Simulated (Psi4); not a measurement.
# BH5O (B(H2O)H3) at PBE/cc-pVDZ (density fitting with cc-pvqz-jkfit, sweep point 5)

Aim: the vertical singlet–triplet gap of BH5O (B(H2O)H3) at PBE/cc-pVDZ (density fitting with cc-pvqz-jkfit, sweep point 5), from 2 runs. The job is set up through a Python script.

The calculation is run with Psi4 1.11.

## Step 1: The system as given

BH5O has 7 atoms, charge 0, and is taken as a singlet. SMILES: `[H]B([H])([H])<-O`. The coordinates come from a GFN2-xTB relaxation.

Bond lengths: B1–O2 1.700 Å, O2–H3 0.963 Å, O2–H4 0.962 Å, B1–H5 1.182 Å, B1–H6 1.191 Å, B1–H7 1.182 Å. Angles: B1–O2–H3 102.2°, B1–O2–H4 102.2°, O2–B1–H5 103.7°, O2–B1–H6 104.3°, O2–B1–H7 103.7°, H3–O2–H4 109.6°, H5–B1–H6 114.2°, H5–B1–H7 114.8°, H6–B1–H7 114.2°.

## Step 2: A single-point energy at PBE/cc-pVDZ (density fitting with cc-pvqz-jkfit, sweep point 5)

File bh5o.py:

```python
import psi4

psi4.set_memory('1600 MB')
psi4.set_num_threads(1)
psi4.set_output_file('run.log', False)

molecule = psi4.geometry("""
B      0.067800    -0.111690    -0.668890
O      0.100820    -0.146640     1.030730
H     -0.836060    -0.142600     1.252490
H      0.486320     0.708910     1.244780
H      1.210120    -0.068530    -0.970290
H     -0.544260     0.876330    -0.930190
H     -0.484730    -1.115770    -0.958620
symmetry c1
""")

psi4.set_options({
    'basis': 'cc-pVDZ',
    'reference': 'rks',
    'puream': True,
    'scf_type': 'df',
    'dft_radial_points': 99,
    'dft_spherical_points': 590,
    'df_basis_scf': 'cc-pvqz-jkfit',
})

result = psi4.energy('pbe')
print(f'total energy {result:.8f} hartree = {result * 27.211386:.5f} eV')
```

Started as:

```bash
$ python bh5o.py
```

run.log:

```text
[...]
  Running in c1 symmetry.
[...]
  Nuclear repulsion =   38.322877331886730
[...]
  Multiplicity = 1
[...]
  Nalpha       = 9
  Nbeta        = 9
[...]
    Number of basis functions: 53
[...]
   @DF-RKS iter   1:  -102.69503027675782   -2.40288e-01   1.15336e-02 ADIIS/DIIS
[...]
   @DF-RKS iter   8:  -102.91147980526048   -3.59782e-09   2.26915e-07 DIIS
[...]
    Orbital Energies [Eh]
    ---------------------
    Doubly Occupied:
       1A    -18.865257     2A     -6.462913     3A     -1.024743
       4A     -0.574039     5A     -0.484975     6A     -0.399518
       7A     -0.338703     8A     -0.249017     9A     -0.241687
[...]
  @DF-RKS Final Energy:  -102.91147980526048
   => Energetics <=
    Nuclear Repulsion Energy =             38.3228773318867297
    One-Electron Energy =                -214.9216512453004952
    Two-Electron Energy =                  88.0555932536984187
    DFT Exchange-Correlation Energy =     -14.3682991455451372
    Empirical Dispersion Energy =           0.0000000000000000
    VV10 Nonlocal Energy =                  0.0000000000000000
    Total Energy =                       -102.9114798052604840
[...]
 Multipole Moments:
 ------------------------------------------------------------------------------------
     Multipole            Electronic (a.u.)      Nuclear  (a.u.)        Total (a.u.)
 ------------------------------------------------------------------------------------
 L = 1.  Multiply by 2.5417464519 to convert [e a0] to [Debye]
 Dipole X            :          0.1553089           -0.4776434           -0.3223346
 Dipole Y            :         -0.2203295            0.7347283            0.5143988
 Dipole Z            :          2.3255311           -0.7181296            1.6074015
 Magnitude           :                                                    1.7182099
[...]
```

The script printed:

```text
total energy -102.91147981 hartree = -2800.36400 eV
```

It took 6.9 s on 1 thread of AMD EPYC 9R45 (Zen 5), shared host; peak memory 0.85 GiB.

## Step 3: The triplet

File run.py:

```python
import psi4

psi4.set_memory('1600 MB')
psi4.set_num_threads(1)
psi4.core.set_output_file('run.log', False)

m = psi4.geometry("""
0 3
B      0.067800    -0.111690    -0.668890
O      0.100820    -0.146640     1.030730
H     -0.836060    -0.142600     1.252490
H      0.486320     0.708910     1.244780
H      1.210120    -0.068530    -0.970290
H     -0.544260     0.876330    -0.930190
H     -0.484730    -1.115770    -0.958620
symmetry c1
""")

options = {'basis': 'cc-pVDZ', 'reference': 'uks', 'puream': True, 'scf_type': 'df', 'dft_radial_points': 99, 'dft_spherical_points': 590, 'df_basis_scf': 'cc-pvqz-jkfit', 'maxiter': 150}
psi4.set_options(options)

e = psi4.energy('pbe')
print(f'total energy {e:.8f} hartree = {e * 27.211386:.5f} eV')
for k, v in sorted(psi4.core.scalar_variables().items()):
    print(f'{k:45s} {v:18.10f}')
```

Started as:

```bash
$ python run.py
```

run.log:

```text
[...]
  Running in c1 symmetry.
[...]
  Nuclear repulsion =   38.322877331886730
[...]
  Multiplicity = 3
[...]
  Nalpha       = 10
  Nbeta        = 8
[...]
    Number of basis functions: 53
[...]
   @DF-UKS iter   1:  -102.38489629385874    6.98459e-02   1.19426e-02 ADIIS/DIIS
[...]
   @DF-UKS iter  13:  -102.67462111619007   -1.67140e-08   7.29080e-07 DIIS
[...]
   @S^2 Observed:                2.002540291E+00
[...]
    Orbital Energies [Eh]
    ---------------------
    Alpha Occupied:
       1A    -18.857797     2A     -6.544498     3A     -1.017138
       4A     -0.559825     5A     -0.535939     6A     -0.447170
       7A     -0.378390     8A     -0.348522     9A     -0.318983
      10A     -0.046446
    Alpha Virtual:
      11A      0.040514    12A      0.043983    13A      0.085975
      14A      0.112540    15A      0.115928    16A      0.201008
      17A      0.230889    18A      0.258062    19A      0.452783
      20A      0.455274    21A      0.469157    22A      0.536674
      23A      0.537442    24A      0.562220    25A      0.621777
[...]
  @DF-UKS Final Energy:  -102.67462111619007
   => Energetics <=
    Nuclear Repulsion Energy =             38.3228773318867297
    One-Electron Energy =                -214.2459988680533343
    Two-Electron Energy =                  87.5144689153044197
    DFT Exchange-Correlation Energy =     -14.2659684953278880
    Empirical Dispersion Energy =           0.0000000000000000
    VV10 Nonlocal Energy =                  0.0000000000000000
    Total Energy =                       -102.6746211161900675
[...]
 Multipole Moments:
 ------------------------------------------------------------------------------------
     Multipole            Electronic (a.u.)      Nuclear  (a.u.)        Total (a.u.)
 ------------------------------------------------------------------------------------
 L = 1.  Multiply by 2.5417464519 to convert [e a0] to [Debye]
 Dipole X            :          0.2999044           -0.4776434           -0.1777390
 Dipole Y            :         -0.4407825            0.7347283            0.2939458
 Dipole Z            :          0.6502616           -0.7181296           -0.0678680
 Magnitude           :                                                    0.3501447
[...]
```

The script printed:

```text
total energy -102.67462112 hartree = -2793.91875 eV
CURRENT ENERGY                                   -102.6746211162
CURRENT REFERENCE ENERGY                         -102.6746211162
DD SOLVATION ENERGY                                 0.0000000000
DFT FUNCTIONAL TOTAL ENERGY                      -102.6746211162
DFT TOTAL ENERGY                                 -102.6746211162
DFT VV10 ENERGY                                     0.0000000000
DFT XC ENERGY                                     -14.2659684953
GRID ELECTRONS ALPHA                               10.0000003489
GRID ELECTRONS BETA                                 7.9999998427
GRID ELECTRONS TOTAL                               18.0000001916
NUCLEAR REPULSION ENERGY                           38.3228773319
ONE-ELECTRON ENERGY                              -214.2459988681
PCM POLARIZATION ENERGY                             0.0000000000
PE ENERGY                                           0.0000000000
SCF ITERATION ENERGY                             -102.6746211162
SCF ITERATIONS                                     13.0000000000
SCF TOTAL ENERGY                                 -102.6746211162
TWO-ELECTRON ENERGY                                87.5144689153
XC GRID RADIAL POINTS                              99.0000000000
XC GRID SPHERICAL POINTS                          590.0000000000
XC GRID TOTAL POINTS                           390207.0000000000
```

Run time: 14 s. Hardware: 1 thread of AMD EPYC 9R45 (Zen 5), shared host; peak memory 0.85 GiB.

## Step 4: What came out

Level: PBE/cc-pVDZ (density fitting with cc-pvqz-jkfit, sweep point 5).

| quantity | value |
| --- | --- |
| singlet: total energy | -102.91148 Eh |
| singlet: dipole moment | 4.37 D |
| singlet: HOMO energy | -6.58 eV |
| singlet: LUMO energy | -0.80 eV |
| singlet: HOMO–LUMO gap | 5.78 eV |
| triplet: total energy | -102.67462 Eh |
| triplet: dipole moment | 0.89 D |
| triplet: HOMO energy (highest over α and β) | -1.26 eV |
| triplet: ⟨S²⟩ | 2.003 |
| vertical energy of the triplet above the singlet | 6.445 eV |

What this shows: At this shape the triplet lies 6.45 eV (622 kJ/mol) above the singlet.
